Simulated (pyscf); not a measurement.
**Elimination: `[OH][MoH]([Cl])([Cl])[Cl]` [doublet] -> `[O]=[Mo]([Cl])([Cl])[Cl]` [doublet] + `[H][H]`**

Gas phase, doublet surface, charge 0. Bonds broken: O1–H6, Mo2–H7. Bonds formed: H6–H7. Optimised with ωB97X-D3(BJ)/def2-SVP in PySCF.

Transition state (Å):

```xyz
7

O      0.8636     0.2595     0.1745
Mo    -0.7566    -0.2757    -0.1568
Cl    -0.9717    -2.5569    -0.2453
Cl    -1.4244    -0.0759    -2.3064
Cl    -2.1747    -0.1477     1.5968
H      0.2700     1.2593     0.0729
H     -0.9271     1.5123    -0.1619
```

One imaginary mode, 1527i cm⁻¹; descent along it reached the two sides named, in the forms told below.

```
bond    change  reactant side (Å)  saddle  product side
------  ------  -----------------  ------  ------------
O1–H6   breaks              0.971   1.167           2.7
Mo2–H7  breaks              1.647   1.796         2.338
H6–H7    forms                3.4   1.246         0.768
```

Electronic energies relative to the reactant's lowest minimum found (eV):

| level | barrier | reaction energy | reverse barrier |
|---|---|---|---|
| ωB97X-D3(BJ)/def2-TZVP | 1.14 | -0.55 | 1.69 |
| PBE/def2-TZVP | 0.85 | -0.66 | 1.51 |
| r²SCAN/def2-TZVP | 0.94 | -0.61 | 1.55 |
| B3LYP-D3(BJ)/def2-TZVP | 1.09 | -0.59 | 1.68 |
| PBE0-D3(BJ)/def2-TZVP | 1.04 | -0.46 | 1.50 |
| M06-2X/def2-TZVP | 1.24 | -0.50 | 1.74 |
| ωB97M-D3(BJ)/def2-TZVP | 1.15 | -0.53 | 1.68 |
| HF/def2-TZVP | 1.70 | -0.47 | 2.17 |

With ωB97M-D3(BJ)/def2-TZVP energies and thermal terms (ideal gas, 1 atm, RRHO with modes under 100 cm⁻¹ raised to 100, one conformer, R ln 2 for chiral ones without a mode under 150 cm⁻¹), in eV:

| T (K) | ΔH‡ | ΔG‡ | ΔH | ΔG |
|---|---|---|---|---|
| 298 | 1.03 | 1.05 | -0.69 | -1.05 |
| 600 | 1.00 | 1.09 | -0.68 | -1.43 |
| 900 | 0.97 | 1.15 | -0.69 | -1.80 |
| 1200 | 0.96 | 1.21 | -0.71 | -2.17 |

On the reactant side the descent ends in a point that may be a rotor saddle (no frequency run), 0.06 eV over the lowest minimum found and 1.07 eV under the saddle at ωB97X-D3(BJ)/def2-TZVP. The separate product `[O]=[Mo]([Cl])([Cl])[Cl]` keeps one small imaginary mode (28i cm⁻¹), so it may not be a true minimum, and ΔG is less certain for it. At the saddle there is also a short H–Mo contact that neither side keeps. This saddle turned up in a search for another step; its sides and bond changes are read from the two ends of the descent. One saddle was located; it need not be the lowest between these sides. Open-shell species with a d-block atom are single-reference here; other states, and whether the spin sits on metal or ligand, were not checked. Elements past Kr carry the def2 core potentials, without spin-orbit coupling.
